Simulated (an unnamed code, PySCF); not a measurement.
Process, species as SMILES: C[Si](C)(C)Cl [chloro(trimethyl)silane] + 4 [H][H] (H2) → 3 C (CH4) + Cl (HCl) + [SiH4] (SiH4)
Each molecule is optimised on its own at B3LYP-D3(BJ)/def2-TZVP (unnamed code). Frequencies are from the unnamed code or PySCF.

Property: energy of full hydrogenation (enthalpy at 298 K, with B3LYP-D3(BJ) rigid-rotor harmonic-oscillator terms), in kcal/mol. Cores are frozen in the correlated levels unless marked. Spin-orbit coupling is left out. Non-relativistic. Basis-set limits of correlation are two-point, X^-3; Hartree-Fock from the larger set.

From measured enthalpies of formation at 298 K: 17.0 kcal/mol (C[Si](C)(C)Cl -84.3, CRC Handbook; [H][H] (H2) 0.0, ATcT 1.112; C (CH4) -17.8, ATcT 1.112; Cl (HCl) -22.0, ATcT 1.112; [SiH4] (SiH4) 8.2, G2/97 table). It holds spin-orbit effects, which the calculations lack, and core correlation, which the frozen-core levels lack. This is an older compilation, not checked against later work.

```csv
level,program,energy of full hydrogenation (kcal/mol),error against measurement
HF/aug-cc-pV(D+d)Z,unnamed code,-9.9,-26.9
HF/cc-pV(Q+d)Z,unnamed code,-5.3,-22.3
PBE/def2-TZVPD,unnamed code,10.6,-6.4
BLYP/def2-TZVPD,unnamed code,3.7,-13.3
revPBE/def2-TZVPD,unnamed code,8.0,-9.0
PBE0-D4/def2-TZVP,unnamed code + dftd4,14.0,-3.0
B2PLYP-D3(BJ)/def2-TZVPD,unnamed code + dftd3,14.0,-3.0
MP2/STO-3G,unnamed code,30.0,13.0
MP2/6-31G*,unnamed code,19.9,2.9
MP2/aug-cc-pV(D+d)Z,unnamed code,11.4,-5.6
RI-MP2/aug-cc-pV(Q+d)Z,unnamed code,20.0,3.0
RI-MP2/cc-pV(T+d)Z,unnamed code,17.0,0.0
SCS-MP2/cc-pV(T+d)Z,unnamed code,11.2,-5.8
CCSD/aug-cc-pV(D+d)Z,unnamed code,1.6,-15.4
"CCSD(T)/CBS(cc-pV(T+d)Z,cc-pV(Q+d)Z)",unnamed code,15.0,-2.0
```
